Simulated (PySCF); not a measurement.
# One shape, several levels: C2H2O (oxirene)

Aim: a comparison of 6 runs (HF/STO-3G, HF/def2-SVP, B2PLYP/6-311G**, BLYP/aug-cc-pVDZ, MP2/6-31G, CCSD(T)/pcseg-2) of C2H2O (oxirene). Input form: a Python script.

The calculation is run with PySCF 2.14.0.

## 1. The molecule

C2H2O has 5 atoms, charge 0, and is taken as a singlet. As SMILES, `C1=CO1`. The coordinates come from a PBE0-D4/def2-TZVP relaxation.

Bond lengths: C1–C2 1.260 Å, C1–O3 1.481 Å, C2–O3 1.480 Å, C1–H4 1.071 Å, C2–H5 1.071 Å. Angles: C1–C2–O3 64.8°, C2–C1–O3 64.8°, C1–O3–C2 50.4°, C1–C2–H5 162.0°, O3–C2–H5 133.2°, C2–C1–H4 162.0°, O3–C1–H4 133.2°.

## 2. Energy and gradient at HF/STO-3G (run 1)

calc.py

```python
# C1=CO1
from pyscf import gto

mol = gto.M(
    atom='''
C     -0.550820    -0.179980    -0.281690
C      0.460490     0.413850     0.178260
O      0.401180    -1.038480     0.459010
H     -1.479160    -0.375050    -0.779730
H      1.168330     1.179640     0.424140
''',
    verbose=3,
    spin=0,
    max_memory=1860,
    basis='sto-3g',
    charge=0,
)

mf = mol.RHF()
mf.conv_tol = 1e-10
mf.kernel()
if not mf.converged:
    mf = mf.newton().run(mf.mo_coeff, mf.mo_occ)

etot = mf.e_tot
print('Final energy', etot)
grad = mf.nuc_grad_method().kernel()
dip = mf.dip_moment()
pop, q = mf.mulliken_pop()
```

Launch:

```sh
$ OMP_NUM_THREADS=1 python calc.py
```

What it wrote:

```text
converged SCF energy = -149.623245510887
Final energy -149.62324551088702
--------------- RHF gradients ---------------
         x                y                z
0 C     0.0015653537     0.0004079373     0.0008096437
1 C    -0.0012444656    -0.0013153233    -0.0004322336
2 O    -0.0050049304     0.0130372129    -0.0057426824
3 H     0.0036169649    -0.0053162714     0.0032662321
4 H     0.0010670775    -0.0068135555     0.0020990402
----------------------------------------------
Dipole moment(X, Y, Z, Debye): -0.56547,  1.46393, -0.64697
 ** Mulliken pop  **
pop of  0 C 1s            1.99355
pop of  0 C 2s            1.12134
pop of  0 C 2px           0.97124
pop of  0 C 2py           0.95453
pop of  0 C 2pz           0.97498
pop of  1 C 1s            1.99355
pop of  1 C 2s            1.12135
pop of  1 C 2px           1.01178
pop of  1 C 2py           0.89289
pop of  1 C 2pz           0.99603
pop of  2 O 1s            1.99874
pop of  2 O 2s            1.92001
pop of  2 O 2px           1.43273
pop of  2 O 2py           1.08964
pop of  2 O 2pz           1.75871
pop of  3 H 1s            0.88447
pop of  4 H 1s            0.88448
 ** Mulliken atomic charges  **
charge of    0C =     -0.01563
charge of    1C =     -0.01559
charge of    2O =     -0.19983
charge of    3H =      0.11553
charge of    4H =      0.11552
```

It took 1.4 s on 1 thread of Arm Neoverse N1, shared host; peak memory 0.12 GiB.

## 3. Energy and forces at HF/def2-SVP (run 2)

run.py

```python
# C1=CO1
import pyscf.grad
from pyscf import gto

molecule = gto.M(
    atom=[
    ('C', (-0.550820, -0.179980, -0.281690)),
    ('C', (0.460490, 0.413850, 0.178260)),
    ('O', (0.401180, -1.038480, 0.459010)),
    ('H', (-1.479160, -0.375050, -0.779730)),
    ('H', (1.168330, 1.179640, 0.424140)),
],
    verbose=4,
    basis='def2-svp',
    charge=0,
    max_memory=1860,
)

myscf = molecule.RHF()
myscf.conv_tol = 1e-10
myscf.kernel()
if not myscf.converged:
    myscf = myscf.newton().run(myscf.mo_coeff, myscf.mo_occ)

etot = myscf.e_tot
print(f'total energy: {etot:.8f} hartree')
grad = myscf.Gradients().kernel()
dip = myscf.dip_moment()
pop, q = myscf.mulliken_pop()
```

Launch:

```sh
$ OMP_NUM_THREADS=1 python run.py
```

What it wrote:

```text
PySCF version 2.14.0

[INPUT] num. atoms = 5
[INPUT] num. electrons = 22
[INPUT] charge = 0
[INPUT] spin (= nelec alpha-beta = 2S) = 0
[INPUT] symmetry False subgroup None
[INPUT] Mole.unit = angstrom
[INPUT] Symbol           X                Y                Z      unit          X                Y                Z       unit  Magmom
[INPUT]  1 C     -0.550820000000  -0.179980000000  -0.281690000000 AA   -1.040898943933  -0.340112907899  -0.532316952029 Bohr   0.0
[INPUT]  2 C      0.460490000000   0.413850000000   0.178260000000 AA    0.870199983101   0.782063156651   0.336862578965 Bohr   0.0
[INPUT]  3 O      0.401180000000  -1.038480000000   0.459010000000 AA    0.758120326653  -1.962442785838   0.867403188437 Bohr   0.0
[INPUT]  4 H     -1.479160000000  -0.375050000000  -0.779730000000 AA   -2.795207294412  -0.708741783018  -1.473476151107 Bohr   0.0
[INPUT]  5 H      1.168330000000   1.179640000000   0.424140000000 AA    2.207823723113   2.229196525582   0.801508438473 Bohr   0.0

[... 48 lines left out ...]
converged SCF energy = -151.464201070119
total energy: -151.46420107 hartree
[... 11 lines left out ...]
Dipole moment(X, Y, Z, Debye): -0.95549,  2.47385, -1.09326
[... 19 lines left out ...]
pop of  1 C 2py           0.59590
pop of  1 C 2pz           0.62080
pop of  1 C 3px           0.18631
pop of  1 C 3py           0.11662
pop of  1 C 3pz           0.32773
pop of  1 C 3dxy          0.01766
pop of  1 C 3dyz          0.01215
pop of  1 C 3dz^2         0.01021
pop of  1 C 3dxz          0.00693
pop of  1 C 3dx2-y2       0.02185
pop of  2 O 1s            1.99148
pop of  2 O 2s            1.09169
pop of  2 O 3s            0.83206
pop of  2 O 2px           0.90661
pop of  2 O 2py           0.74218
pop of  2 O 2pz           1.07859
pop of  2 O 3px           0.62340
pop of  2 O 3py           0.50815
pop of  2 O 3pz           0.70377
pop of  2 O 3dxy          0.00447
pop of  2 O 3dyz          0.00375
pop of  2 O 3dz^2         0.00248
pop of  2 O 3dxz          0.00244
pop of  2 O 3dx2-y2       0.00561
pop of  3 H 1s            0.73536
pop of  3 H 2s            0.14153
pop of  3 H 2px           0.01750
pop of  3 H 2py           0.00393
pop of  3 H 2pz           0.00868
pop of  4 H 1s            0.73537
pop of  4 H 2s            0.14152
pop of  4 H 2px           0.01155
pop of  4 H 2py           0.01296
pop of  4 H 2pz           0.00559
 ** Mulliken atomic charges  **
charge of    0C =      0.15527
charge of    1C =      0.15540
charge of    2O =     -0.49667
charge of    3H =      0.09301
charge of    4H =      0.09300
```

It took 2.2 s on 1 thread of Arm Neoverse N1, shared host; peak memory 0.12 GiB.

Runs 3 to 5 aren't shown in full; the table further down has their settings and results.

## 4. A single-point energy at CCSD(T)/pcseg-2 (run 6)

calc.py

```python
from pyscf import gto, scf, cc

mol = gto.Mole()
mol.atom = '''
C       -0.550820      -0.179980      -0.281690
C        0.460490       0.413850       0.178260
O        0.401180      -1.038480       0.459010
H       -1.479160      -0.375050      -0.779730
H        1.168330       1.179640       0.424140
'''
mol.charge = 0
mol.basis = 'pcseg-2'
mol.max_memory = 1860
mol.verbose = 3
mol.build()

hf = scf.RHF(mol)
hf.conv_tol = 1e-10
hf.kernel()
if not hf.converged:
    hf = hf.newton().run(hf.mo_coeff, hf.mo_occ)

mycc = cc.CCSD(hf, frozen=3)
mycc.kernel()
e_t = mycc.ccsd_t()
e_final = mycc.e_tot + e_t
print('E(%s) = %.9f' % ('CCSD(T)', e_final))
hf.analyze()
```

Launch:

```sh
$ OMP_NUM_THREADS=1 python calc.py
```

What it wrote:

```text
converged SCF energy = -151.642721088163
[... 11 lines left out ...]
MO #8   energy= -0.588836847862085 occ= 2
[... 9 lines left out ...]
MO #18  energy= 0.259884542488965  occ= 0
[... 9 lines left out ...]
MO #28  energy= 0.65806950960335   occ= 0
[... 9 lines left out ...]
MO #38  energy= 1.26930262764737   occ= 0
[... 9 lines left out ...]
MO #48  energy= 1.7644804297043    occ= 0
[... 9 lines left out ...]
MO #58  energy= 2.32278142722495   occ= 0
[... 9 lines left out ...]
MO #68  energy= 3.68033681786875   occ= 0
[... 9 lines left out ...]
MO #78  energy= 4.25766858386482   occ= 0
[... 9 lines left out ...]
MO #88  energy= 4.60942695838551   occ= 0
[... 9 lines left out ...]
MO #98  energy= 5.24177584937783   occ= 0
[... 9 lines left out ...]
MO #108 energy= 6.19059688068752   occ= 0
[... 9 lines left out ...]
MO #118 energy= 8.19599687009546   occ= 0
[... 6 lines left out ...]
Dipole moment(X, Y, Z, Debye): -0.89443,  2.31570, -1.02337
```

Wall time 1.8 min (1 thread of Arm Neoverse N1, shared host); peak memory 1.7 GiB.

## 5. All runs side by side

| run | level | task | frozen core orbitals | integration grid | energy (Eh) | dipole moment (D) of the reference | HOMO energy (eV) | LUMO energy (eV) | wall time |
| --- | --- | --- | --- | --- | --- | --- | --- | --- | --- |
| 1 | HF/STO-3G | gradient | – | – | -149.623246 | 1.70 | -6.96 | 8.44 | 1.4 s |
| 2 | HF/def2-SVP | gradient | – | – | -151.464201 | 2.87 | -9.21 | 3.92 | 2.2 s |
| 3 | B2PLYP/6-311G** | energy | 3 | 5 | -152.368457 | 2.58 | -6.99 | 1.37 | 12 s |
| 4 | BLYP/aug-cc-pVDZ | gradient | – | 5 | -152.457952 | 2.22 | -4.34 | -1.50 | 27 s |
| 5 | MP2/6-31G | gradient | 3 | – | -151.813048 | 3.19 | -9.39 | 4.00 | 2.1 s |
| 6 | CCSD(T)/pcseg-2 | energy | 3 | – | -152.221932 | 2.69 | -9.23 | 2.82 | 1.8 min |

## 6. Results

| quantity | value |
| --- | --- |
| run 6: total energy | -152.22193 Eh |
| run 6: dipole moment (Hartree–Fock density) | 2.69 D |
| run 6: HOMO energy (Hartree–Fock orbitals) | -9.23 eV |
| run 6: LUMO energy (Hartree–Fock orbitals) | 2.82 eV |
| run 6: HOMO–LUMO gap (Hartree–Fock orbitals) | 12.05 eV |
| run 6: correlation energy (3 core orbitals frozen) | -579.2 mEh |
| run 6: (T) correction | -26.49 mEh |
| run 6: T1 diagnostic | 0.013 |

In words: Among the runs that give it from their own density at one geometry, the dipole moment runs from 1.70 D (HF/STO-3G) to 2.87 D (HF/def2-SVP). Among the like runs compared (one geometry, species and surroundings), the HOMO–LUMO gap runs from 2.84 eV (BLYP/aug-cc-pVDZ) to 15.40 eV (HF/STO-3G). The two ends differ in method and basis. Totals of different functionals can't be ranked against each other. In run 1 the basis is minimal, so dipoles, gaps and forces are rough. All runs together took 2.6 min, the longest 1.8 min.
